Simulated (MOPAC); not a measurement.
# PM7 run of C3H5F2 (SMILES C[C](F)CF)

Aim: a structure relaxation of C3H5F2. 

Program for the calculation: MOPAC 23.2.5.

10 further runs of the same task are left out: 1 that didn't finish, 9 set aside as unsound or not needed.

## 1. Starting point

The species is C3H5F2 (10 atoms), meant as a doublet with charge 0. As SMILES, `C[C](F)CF`. All atoms were displaced at random from a relaxed shape. The run starts from this shape.

Bond lengths: C1–C2 1.498 Å, C2–F3 1.347 Å, C2–C4 1.438 Å, C4–F5 1.409 Å, C1–H6 1.112 Å, C1–H7 1.080 Å, C1–H8 1.059 Å, C4–H9 1.092 Å, C4–H10 1.083 Å. Some angles: C1–C2–F3 114.2°, C1–C2–C4 125.9°, F3–C2–C4 115.3°, C2–C4–F5 112.1°, C2–C1–H6 111.3°, C2–C1–H7 110.6°, C2–C1–H8 110.1°, C2–C4–H9 110.5°, C2–C4–H10 112.1°, F5–C4–H9 105.1°.

## 2. A geometry optimisation at PM7

The input, job.mop:

```
PM7 DISP UHF BONDS DOUBLET CYCLES=300 MULLIK GNORM=0.05 AUX(PRECISION=6) THREADS=1
C3H5F2 optimise
C[C](F)CF
C      0.325967 +1    -0.883083 +1     0.949432 +1
C      0.294397 +1    -0.230299 +1    -0.398057 +1
F      1.460709 +1    -0.291359 +1    -1.068993 +1
C     -0.594820 +1     0.824614 +1    -0.803985 +1
F     -0.292827 +1     2.046634 +1    -0.170767 +1
H      0.980137 +1    -0.324179 +1     1.654003 +1
H      0.739274 +1    -1.878501 +1     0.880165 +1
H     -0.650042 +1    -0.918607 +1     1.358694 +1
H     -1.621175 +1     0.596070 +1    -0.507583 +1
H     -0.548225 +1     1.008532 +1    -1.869820 +1
```

Started as:

```
mopac job.mop
```

job.out:

```text
MOPAC v23.2.5
PM7 CALCULATION RESULTS
[...]
 *  GNORM      - EXIT WHEN GRADIENT NORM DROPS BELOW 0.050
[...]
           Empirical Formula: C3 H5 F2  =    10 atoms
      MOLECULAR POINT GROUP   :   C1
[...]
 CYCLE:     1 TIME:   0.008 TIME LEFT:  2.00D  GRAD.:   126.240 HEAT: -78.02545
[...]
 CYCLE:   160 TIME:   0.000 TIME LEFT:  2.00D  GRAD.:     0.040 HEAT: -83.94462
[...]
     SCF FIELD WAS ACHIEVED
[...]
                              SUM =        -83.94462 KCAL/MOL = FINAL HEAT OF FORMATION
          TOTAL ENERGY            =      -1366.60658 EV
          ELECTRONIC ENERGY       =      -3788.41165 EV
          CORE-CORE REPULSION     =       2421.80506 EV
          COSMO AREA              =        108.44 SQUARE ANGSTROMS
          COSMO VOLUME            =         93.09 CUBIC ANGSTROMS
          GRADIENT NORM           =          0.03960          =       0.01252 PER ATOM
          IONIZATION POTENTIAL    =          9.021159 EV
          ALPHA SOMO LUMO (EV)    =         -9.021  2.532
          BETA  SOMO LUMO (EV)    =        -12.799  0.417
          NO. OF ALPHA ELECTRONS  =         16
          NO. OF BETA  ELECTRONS  =         15
          MOLECULAR WEIGHT        =         79.0693         POINT GROUP:  C1
[...]
                             CARTESIAN COORDINATES
   1    C        0.448129368    -0.666143925     0.984525578
   2    C        0.413088573    -0.155316586    -0.383604044
   3    F        1.211937852    -0.715205036    -1.264417084
   4    C       -0.390638975     0.982044215    -0.889580863
   5    F       -0.691480345     1.811619062     0.145397247
   6    H        1.086850581    -0.035671280     1.632438590
   7    H        0.843717150    -1.693081060     1.055493042
   8    H       -0.554263007    -0.674579758     1.445748466
   9    H       -1.350603996     0.620390172    -1.345316845
  10    H        0.148830018     1.575569572    -1.672664565
           Empirical Formula: C3 H5 F2  =    10 atoms
[...]
              NET ATOMIC CHARGES AND DIPOLE CONTRIBUTIONS
  ATOM NO.   TYPE          CHARGE      No. of ELECS.   s-Pop       p-Pop
    1          C          -0.448965        4.4490     1.04450     3.40447
    2          C           0.056460        3.9435     1.11841     2.82513
    3          F          -0.168938        7.1689     1.96409     5.20485
    4          C          -0.082446        4.0824     1.09887     2.98358
    5          F          -0.190243        7.1902     1.97019     5.22005
    6          H           0.176772        0.8232     0.82323
    7          H           0.171202        0.8288     0.82880
    8          H           0.172911        0.8271     0.82709
    9          H           0.155345        0.8447     0.84466
   10          H           0.157902        0.8421     0.84210
 DIPOLE           X         Y         Z       TOTAL
 POINT-CHG.    -0.790    -0.394     0.201     0.905
 HYBRID         0.221     0.005    -0.017     0.221
 SUM           -0.569    -0.390     0.183     0.714
[...]
                    (S**2)  =    0.752989
[...]
 * JOB ENDED NORMALLY *
[...]
```

Wall time 0.53 s (1 thread of Arm Neoverse N1, shared host).

Step by step:

```tsv
step	energy from the first frame kept (eV)	largest force (eV/Å)
0	0.0000	3.3314
7	-0.2358	0.2422
14	-0.2421	0.0297
21	-0.2425	0.0293
28	-0.2452	0.2135
35	-0.2511	0.0468
42	-0.2519	0.0156
49	-0.2520	0.0082
56	-0.2539	0.0564
63	-0.2559	0.0230
70	-0.2561	0.0219
77	-0.2563	0.0141
84	-0.2565	0.0110
91	-0.2566	0.0073
98	-0.2566	0.0100
105	-0.2566	0.0133
112	-0.2566	0.0022
119	-0.2566	0.0046
126	-0.2567	0.0065
133	-0.2567	0.0094
140	-0.2567	0.0046
147	-0.2567	0.0016
154	-0.2567	0.0078
159	-0.2567	0.0008
```

After the run. Bond lengths: C1–C2 1.461 Å, C2–F3 1.314 Å, C2–C4 1.482 Å, C4–F5 1.360 Å, C1–H6 1.107 Å, C1–H7 1.103 Å, C1–H8 1.103 Å, C4–H9 1.123 Å, C4–H10 1.121 Å. Some angles: C1–C2–F3 117.7°, C1–C2–C4 127.0°, F3–C2–C4 115.3°, C2–C4–F5 109.2°, C2–C1–H6 111.3°, C2–C1–H7 113.2°, C2–C1–H8 111.9°, C2–C4–H9 110.8°, C2–C4–H10 112.6°, F5–C4–H9 108.4°.

## 3. Outcome

At PM7:

| quantity | value |
| --- | --- |
| total energy at the end | -50.22187 Eh |
| dipole moment | 0.71 D |
| HOMO energy (over α and β) | -9.02 eV |
| LUMO energy (over α and β) | 0.42 eV |
| dispersion energy | -1.44 kJ/mol |
| heat of formation | -83.9 kcal/mol |
| ⟨S²⟩ | 0.753 |

What this shows: At the final geometry: Bond lengths: C1–C2 1.461 Å, C2–F3 1.314 Å, C2–C4 1.482 Å, C4–F5 1.360 Å, C1–H6 1.107 Å, C1–H7 1.103 Å, C1–H8 1.103 Å, C4–H9 1.123 Å, C4–H10 1.121 Å. Some angles: C1–C2–F3 117.7°, C1–C2–C4 127.0°, F3–C2–C4 115.3°, C2–C4–F5 109.2°, C2–C1–H6 111.3°, C2–C1–H7 113.2°, C2–C1–H8 111.9°, C2–C4–H9 110.8°, C2–C4–H10 112.6°, F5–C4–H9 108.4°. The optimisation took 159 steps and changed the energy by -0.257 eV. Mulliken charges run from -0.59 on C1 to +0.23 on H6.
